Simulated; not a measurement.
# One shape, several levels: quartet NO2

Wanted: a comparison of 6 runs (UB3LYP/6-31G*, U-wB97X/cc-pVTZ, UCAM-B3LYP/cc-pVTZ, UHSE06/cc-pVTZ, UPBE/cc-pVTZ, USVWN5/cc-pVTZ) of quartet NO2. 

The results are computed with an electronic-structure code.

34 further runs of the same task are left out: 34 set aside as unsound or not needed.

### Step 1. The system as given

NO2 has 3 atoms, charge 0, and is taken as a quartet. As SMILES of the parent species, `[O]N=O`. The coordinates come from a PBE0-D4/def2-TZVP relaxation. That shape belongs to the parent species and isn't relaxed for this state.

Bond lengths: O1–N2 1.183 Å, N2–O3 1.183 Å. Angles: O1–N2–O3 134.8°.

### Step 2. The energy at UB3LYP/6-31G(d) (Cartesian functions) (run 1)

File job.yaml:

```yaml
crystal:
  periodic: [false, false, false]
  atoms:
    - {symbol: O, position_ang: [0.209760, -1.082190, 0.000620]}
    - {symbol: "N", position_ang: [-0.265470, -0.009110, -0.145890]}
    - {symbol: O, position_ang: [0.055690, 1.091300, 0.145270]}
basis:
  gaussian: {orbitals: "6-31G*"}
magnetization: {spin_polarized: true, initial_magnetization: 3}
hamiltonian: {xc: {name: B3LYP}}
accuracy: high
output: {orbitals: {seedname: orbitals}}
```

Command:

```
$ dft run job.yaml --threads 1 --pin off --max-ram 3480MiB --events-out events.jsonl --progress --plain --runs-dir runs
```

Log:

```text
Warning: RAYON_NUM_THREADS=1 ignored (pool sized by the plan → 1); use --threads N
Functional definition: B3LYP
  name "B3LYP"
  parameter a0 = 0.2
  parameter ax = 0.72
  parameter ac = 0.81
  exchange = (1 - a0 - ax)*slater_x + ax*b88_x + a0*exact_x
  correlation = (1 - ac)*vwn_rpa_c + ac*lyp_c
825 factors; integrals over basis functions are off by at most 2.3e-9 eV
mean field evaluation 1: about -5574.8993 eV, gradient 1.5e1 eV
mean field evaluation 2: about -5575.3460 eV, gradient 1.0e1 eV
mean field evaluation 4: about -5575.6951 eV, gradient 1.0e0 eV
mean field evaluation 8: about -5575.7487 eV, gradient 1.8e-2 eV
mean field evaluation 16: about -5575.7487 eV, gradient 2.6e-6 eV
mean field -5575.74867132 eV, -204.9049842930 hartree, gradient 4.7e-9 eV, S^2 3.758385; 1 other end points of the search recorded, 0 dependent functions left out
reference -5575.74868719 eV, -204.9049848759 hartree; 13, 10 occupied and 32, 35 virtual orbitals, 825 factors
Total energy: -5575.74868719 eV, -204.9049848759 hartree
```

Run time: 3.3 s. Hardware: 1 thread of Arm Neoverse V2, shared host; peak memory 0.14 GiB.

### Step 3. The energy at U-wB97X/cc-pVTZ (run 2)

File input.yaml:

```yaml
crystal:
  periodic: [false, false, false]
  atoms:
    - {symbol: O, position_ang: [0.209760, -1.082190, 0.000620]}
    - {symbol: N, position_ang: [-0.265470, -0.009110, -0.145890]}
    - {symbol: O, position_ang: [0.055690, 1.091300, 0.145270]}
basis:
  gaussian:
    orbitals: cc-pVTZ
magnetization:
  spin_polarized: true
  initial_magnetization: 3
hamiltonian:
  xc: {name: wB97X}
accuracy: high
output: {orbitals: {seedname: orbitals}}
```

Command:

```
$ dft run input.yaml --threads 1 --pin off --max-ram 3480MiB --events-out events.jsonl --progress --plain --runs-dir runs
```

Log (excerpt; [...] marks lines left out):

```text
Warning: RAYON_NUM_THREADS=1 ignored (pool sized by the plan → 1); use --threads N
Functional definition: wB97X
  name "wB97X"
[...]
      + exact_x_lr(omega)
[...]
      + integral(e_c_pw_opposite_spin*poly(b97_u_opposite, 1, cos1, cos2, cos3, cos4))
1456 factors; integrals over basis functions are off by at most 2.5e-9 eV
183 factors; integrals over basis functions are off by at most 1.4e-9 eV
[...]
mean field -5576.60354825 eV, -204.9364004405 hartree, gradient 4.6e-8 eV, S^2 3.762114; 1 other end points of the search recorded, 0 dependent functions left out
reference -5576.60354722 eV, -204.9364004027 hartree; 13, 10 occupied and 77, 80 virtual orbitals, 1456 factors
Total energy: -5576.60354722 eV, -204.9364004027 hartree
```

Run time: 39 s. Hardware: 1 thread of Arm Neoverse V2, shared host; peak memory 0.45 GiB.

Runs 3 to 5 aren't shown in full; the table further down has their settings and results.

### Step 4. The energy at USVWN5/cc-pVTZ (run 6)

File in.yaml:

```yaml
crystal:
  periodic: [false, false, false]
  atoms:
    - {symbol: O, position_ang: [0.209760, -1.082190, 0.000620]}
    - {symbol: N, position_ang: [-0.265470, -0.009110, -0.145890]}
    - {symbol: O, position_ang: [0.055690, 1.091300, 0.145270]}
basis:
  gaussian: {orbitals: cc-pVTZ}
total_charge: 0
magnetization: {spin_polarized: true, initial_magnetization: 3}
hamiltonian: {xc: {name: SVWN5}}
accuracy: high
output: {orbitals: {seedname: orbitals}}
```

Command:

```
$ dft run in.yaml --threads 1 --pin off --max-ram 3480MiB --events-out events.jsonl --progress --plain --runs-dir runs
```

Log:

```text
Warning: RAYON_NUM_THREADS=1 ignored (pool sized by the plan → 1); use --threads N
Functional definition: SVWN5
  name "SVWN5"
  exchange = slater_x
  correlation = vwn5_c
1456 factors; integrals over basis functions are off by at most 2.5e-9 eV
mean field evaluation 1: about -5536.2014 eV, gradient 2.1e1 eV
mean field evaluation 2: about -5536.3397 eV, gradient 2.0e1 eV
mean field evaluation 4: about -5537.6330 eV, gradient 7.3e-1 eV
mean field evaluation 8: about -5537.6298 eV, gradient 1.6e-2 eV
mean field evaluation 16: about -5537.6298 eV, gradient 1.4e-6 eV
mean field evaluation 32: about -5537.4775 eV, gradient 5.7e-1 eV
mean field -5537.62977929 eV, -203.5041408486 hartree, gradient 1.3e-8 eV, S^2 3.753920; 4 other end points of the search recorded, 0 dependent functions left out
reference -5537.62978058 eV, -203.5041408961 hartree; 13, 10 occupied and 77, 80 virtual orbitals, 1456 factors
Total energy: -5537.62978058 eV, -203.5041408961 hartree
```

It took 3.3 s on 1 thread of Arm Neoverse V2, shared host; peak memory 0.18 GiB.

### Step 5. The series

```
run                                level  Cartesian functions  energy (Eh)  HOMO energy (eV)   ⟨S²⟩  wall time
  1  UB3LYP/6-31G* (Cartesian functions)                  yes  -204.904985             -4.64  3.758      3.3 s
  2                      U-wB97X/cc-pVTZ                   no  -204.936400             -7.66  3.762       39 s
  3                   UCAM-B3LYP/cc-pVTZ                   no  -204.924791             -6.74  3.761      7.5 s
  4                       UHSE06/cc-pVTZ                   no  -204.771268             -4.74  3.761      7.5 s
  5                         UPBE/cc-pVTZ                   no  -204.788949             -3.19  3.755      6.6 s
  6                       USVWN5/cc-pVTZ                   no  -203.504141             -3.36  3.754      3.3 s
```

### Step 6. Outcome

| quantity | value |
| --- | --- |
| run 6: total energy | -203.50414 Eh |
| run 6: HOMO energy (highest over α and β) | -3.36 eV |
| run 6: ⟨S²⟩ | 3.754 |

What this shows: Totals of different functionals can't be ranked against each other. All runs together took 67 s, the longest 39 s.
